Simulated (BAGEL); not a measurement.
# CASPT2(8,8)/def2-TZVPP (density fitting with cc-pvqz-jkfit) run of [NH4]+ (ammonium)

Aim: the vertical singlet–triplet gap of [NH4]+ (ammonium) at CASPT2(8,8)/def2-TZVPP (density fitting with cc-pvqz-jkfit), from 2 runs. 

The results are computed with BAGEL 1.2.2.

1 further run of the same task is left out (set aside as unsound or not needed). Runs told in other sessions of the task aren't counted.

## (1) The structure to begin with

[NH4]+ has 5 atoms, charge +1, and is taken as a singlet. SMILES: `[NH4+]`. The shape is that of a PBE0-D4/def2-TZVP optimisation.

Bond lengths: N1–H2 1.024 Å, N1–H3 1.024 Å, N1–H4 1.024 Å, N1–H5 1.024 Å. Angles: H2–N1–H3 109.5°, H2–N1–H4 109.5°, H2–N1–H5 109.5°, H3–N1–H4 109.5°, H3–N1–H5 109.5°, H4–N1–H5 109.5°.

## (2) A single-point energy at CASPT2(8,8)/def2-TZVPP (density fitting with cc-pvqz-jkfit)

File input.json:

```json
{ "bagel": [

{
  "title": "molecule",
  "basis": "tzvpp",
  "df_basis": "cc-pvqz-jkfit",
  "angstrom": true,
  "geometry": [
    { "atom": "N", "xyz": [    0.000010,    0.000010,    0.000000 ] },
    { "atom": "H", "xyz": [    0.453330,   -0.447860,    0.801010 ] },
    { "atom": "H", "xyz": [   -0.972430,    0.216180,    0.235210 ] },
    { "atom": "H", "xyz": [    0.023940,   -0.633460,   -0.803650 ] },
    { "atom": "H", "xyz": [    0.495160,    0.865130,   -0.232580 ] }
  ]
},
{ "title": "hf", "charge": 1 },
{ "title": "casscf", "nstate": 1, "nact": 8, "nclosed": 1, "charge": 1, "maxiter": 200, "natocc": true },
{ "title": "print", "file": "orbitals.molden", "orbitals": true },
{ "title": "smith", "method": "caspt2", "ms": true, "xms": true, "sssr": true, "shift": 0.0, "ncore": 1 }

]}
```

Run with:

```
$ BAGEL_NUM_THREADS=1 BAGEL input.json > input.out
```

What it wrote:

```text
* using 1 threads per process

  ===============================================================
  ===============================================================

  *** Geometry ***

  { "atom" : "N", "xyz" : [      0.000019,      0.000019,      0.000000 ] },
  { "atom" : "H", "xyz" : [      0.856670,     -0.846333,      1.513690 ] },
  { "atom" : "H", "xyz" : [     -1.837626,      0.408521,      0.444482 ] },
  { "atom" : "H", "xyz" : [      0.045240,     -1.197066,     -1.518678 ] },
  { "atom" : "H", "xyz" : [      0.935717,      1.634859,     -0.439513 ] },

  Number of auxiliary basis functions:      310

  Since a DF basis is specified, we compute 2- and 3-index integrals:
    o Being stored without compression. Storage requirement is 0.019 GB

  Number of basis functions:       87
  Number of electrons      :       11

    * METHOD: MOLECULE                             0.09

[... 13 lines left out ...]
    * SCF iteration converged.
[... 1 line left out ...]
    * Permanent dipole moment:
[... 22 lines left out ...]
    * Second-order optimization converged. *
[... 11 lines left out ...]
     * ci vector, state   0, <S^2> = 0.0000
[... 5 lines left out ...]
    * METHOD: CASSCF                               1.80

    * METHOD: PRINT                                0.02

  === SMITH program ===

    * freezing 1 orbital

    * Approximate memory requirement for SMITH calulation per MPI process:
      o Storage requirement for T-amplitude, lambda, and residual is 0.01 GB
      o Storage requirement for MO integrals is 0.00 GB
    * Calculating and saving rdm4f

    * Zeroth order energy : state  0       -8.9220210142

    * CASPT2 iteration is performed using redundant basis

      ---- iteration ----

        0    -0.12880319     0.00670244      0.21
        1    -0.12994316     0.00093059      0.15
        2    -0.12997740     0.00011615      0.16
        3    -0.12997777     0.00001537      0.15
        4    -0.12997778     0.00000176      0.15
        5    -0.12997778     0.00000031      0.15

      -------------------

    * CASPT2 energy : state  0      -56.8015670077
        reference weight              0.9719048134

    * METHOD: SMITH                                2.12

  ===============================================================
```

Run time: 4.5 s. Hardware: 1 thread of Arm Neoverse V1, shared host; peak memory 0.31 GiB.

## (3) The triplet, same level

Changes to input.json since step 2:

```diff
@@ -16,3 +16,3 @@
 { "title": "hf", "charge": 1 },
-{ "title": "casscf", "nstate": 1, "nact": 8, "nclosed": 1, "charge": 1, "maxiter": 200, "natocc": true },
+{ "title": "casscf", "nstate": 1, "nact": 8, "nclosed": 1, "charge": 1, "nspin": 2, "maxiter": 200, "natocc": true },
 { "title": "print", "file": "orbitals.molden", "orbitals": true },
```

Run with:

```
$ BAGEL_NUM_THREADS=1 BAGEL input.json > input.out
```

What it wrote:

```text
* using 1 threads per process

  ===============================================================
  ===============================================================

  *** Geometry ***

  { "atom" : "N", "xyz" : [      0.000019,      0.000019,      0.000000 ] },
  { "atom" : "H", "xyz" : [      0.856670,     -0.846333,      1.513690 ] },
  { "atom" : "H", "xyz" : [     -1.837626,      0.408521,      0.444482 ] },
  { "atom" : "H", "xyz" : [      0.045240,     -1.197066,     -1.518678 ] },
  { "atom" : "H", "xyz" : [      0.935717,      1.634859,     -0.439513 ] },

  Number of auxiliary basis functions:      310

  Since a DF basis is specified, we compute 2- and 3-index integrals:
    o Being stored without compression. Storage requirement is 0.019 GB

  Number of basis functions:       87
  Number of electrons      :       11

    * METHOD: MOLECULE                             0.09

[... 13 lines left out ...]
    * SCF iteration converged.
[... 1 line left out ...]
    * Permanent dipole moment:
[... 22 lines left out ...]
    * Second-order optimization converged. *
[... 11 lines left out ...]
     * ci vector, state   0, <S^2> = 2.0000
[... 4 lines left out ...]
    * METHOD: CASSCF                              10.84

    * METHOD: PRINT                                0.02

  === SMITH program ===

    * freezing 1 orbital

    * Approximate memory requirement for SMITH calulation per MPI process:
      o Storage requirement for T-amplitude, lambda, and residual is 0.01 GB
      o Storage requirement for MO integrals is 0.00 GB
    * Calculating and saving rdm4f

    * Zeroth order energy : state  0       -8.7434082722

    * CASPT2 iteration is performed using redundant basis

      ---- iteration ----

        0    -0.13969684     0.00708971      0.20
        1    -0.14137000     0.00100708      0.15
        2    -0.14144944     0.00019518      0.15
        3    -0.14145148     0.00003251      0.15
        4    -0.14145159     0.00000690      0.15
        5    -0.14145159     0.00000115      0.15
        6    -0.14145159     0.00000024      0.15

      -------------------

    * CASPT2 energy : state  0      -56.2614789421
        reference weight              0.9624968165

    * METHOD: SMITH                                2.27

  ===============================================================
```

Run time: 14 s. Hardware: 1 thread of Arm Neoverse V1, shared host; peak memory 0.22 GiB.

## (4) Outcome

At CASPT2(8,8)/def2-TZVPP (density fitting with cc-pvqz-jkfit), 1 core orbital frozen:

| quantity | value |
| --- | --- |
| singlet: total energy | -56.80157 Eh |
| triplet: total energy | -56.26148 Eh |
| vertical energy of the triplet above the singlet | 14.697 eV |

In words: At this shape the triplet lies 14.70 eV (1418 kJ/mol) above the singlet.
